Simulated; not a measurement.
Input file:

```yaml
crystal:
  periodic: [false, false, false]
  atoms:
    - {symbol: Ga, position_ang: [0.000000, -0.360630, 1.363616]}
    - {symbol: P, position_ang: [0.000000, 1.527421, 0.000000]}
    - {symbol: Ga, position_ang: [0.000000, -0.360630, -1.363616]}
    - {symbol: H, position_ang: [0.000000, 2.954960, 0.000000]}
basis:
  gaussian: {orbitals: cc-pVDZ}
total_charge: 1
magnetization: {spin_polarized: true, initial_magnetization: 1}
correlation: {method: bccd_t, electrons: outside_noble_gas}
```

```sh
$ dft run in.yaml --threads 1 --pin off --events-out ev --progress --plain --max-ram 2393MiB
```

Log:

```
884 factors; integrals over basis functions are off by at most 1.4e-3 eV
mean field evaluation 1: about -113944.1030 eV, gradient 1.8e1 eV
mean field evaluation 2: about -113944.1232 eV, gradient 1.8e1 eV
mean field evaluation 4: about -113947.3659 eV, gradient 1.8e0 eV
mean field evaluation 8: about -113947.4606 eV, gradient 2.8e-1 eV
mean field evaluation 16: about -113947.4737 eV, gradient 5.5e-6 eV
mean field evaluation 32: about -113947.4737 eV, gradient 7.0e-3 eV
mean field evaluation 64: about -113946.9461 eV, gradient 4.9e-3 eV
mean field evaluation 96: about -113947.4532 eV, gradient 4.7e-1 eV
mean field evaluation 128: about -113947.4539 eV, gradient 5.0e-1 eV
mean field evaluation 160: about -113946.3109 eV, gradient 1.5e0 eV
...
mean field -113947.47370273 eV, -4187.4924222037 hartree, gradient 5.4e-6 eV, S^2 0.883528; 25 other end points of the search recorded, 0 dependent functions left out
determinant -113947.47370273 eV, -4187.4924222037 hartree, with singles and doubles -113953.75449896 eV, -4187.7232372079 hartree
determinant -113947.07299937 eV, -4187.4776966267 hartree, with singles and doubles -113952.94308272 eV, -4187.6934182111 hartree
determinant -113946.94610846 eV, -4187.4730334718 hartree, with singles and doubles -113953.02459407 eV, -4187.6964136977 hartree
determinant -113946.36837816 eV, -4187.4518022748 hartree, with singles and doubles -113951.96369214 eV, -4187.6574262708 hartree
determinant -113946.09621083 eV, -4187.4418003099 hartree, with singles and doubles -113951.85755664 eV, -4187.6535258632 hartree
determinant -113945.89597796 eV, -4187.4344418879 hartree, with singles and doubles -113951.67228851 eV, -4187.6467173850 hartree
determinant -113945.88239163 eV, -4187.4339425993 hartree, with singles and doubles -113952.31311861 eV, -4187.6702674568 hartree
determinant -113944.73345360 eV, -4187.3917199054 hartree, with singles and doubles -113950.75316739 eV, -4187.6129403069 hartree
determinant -113944.71933006 eV, -4187.3912008749 hartree, with singles and doubles -113951.45504489 eV, -4187.6387338294 hartree
determinant -113944.62140862 eV, -4187.3876023284 hartree, with singles and doubles -113950.41522710 eV, -4187.6005212304 hartree
33 core orbitals not correlated: weight in the atoms' cores, before any rotation towards them, 0.997 or more for the frozen orbitals, at most 0.003 for the correlated occupied ones
reference -113947.47370273 eV, -4187.4924222037 hartree; 6, 5 occupied and 38, 39 virtual orbitals, 884 factors
second order -5.30795473 eV of doubles, -0.00000000 eV of singles
...
cycle   2  -6.26701161 eV  change   -1.8e-3 eV  update   6.1e-3
cycle   3  -6.26284568 eV  change    4.2e-3 eV  update   4.4e-3
cycle   4  -6.26169891 eV  change    1.1e-3 eV  update   2.6e-3
cycle   5  -6.26387889 eV  change   -2.2e-3 eV  update   1.2e-3
cycle   6  -6.26423160 eV  change   -3.5e-4 eV  update   3.8e-4
cycle   7  -6.26429283 eV  change   -6.1e-5 eV  update   1.5e-4
cycle   8  -6.26429796 eV  change   -5.1e-6 eV  update   7.4e-5
cycle   9  -6.26428813 eV  change    9.8e-6 eV  update   4.0e-5
cycle  10  -6.26429021 eV  change   -2.1e-6 eV  update   1.8e-5
cycle  11  -6.26429438 eV  change   -4.2e-6 eV  update   7.6e-6
perturbative correction -0.35283027 eV, -0.0129662734 hartree
Total energy: -113954.09082739 eV, -4187.7355970497 hartree
```

Ran on 1 thread of Intel Xeon 6975P-C, shared host: 78 s wall, 0.29 GiB peak host memory.
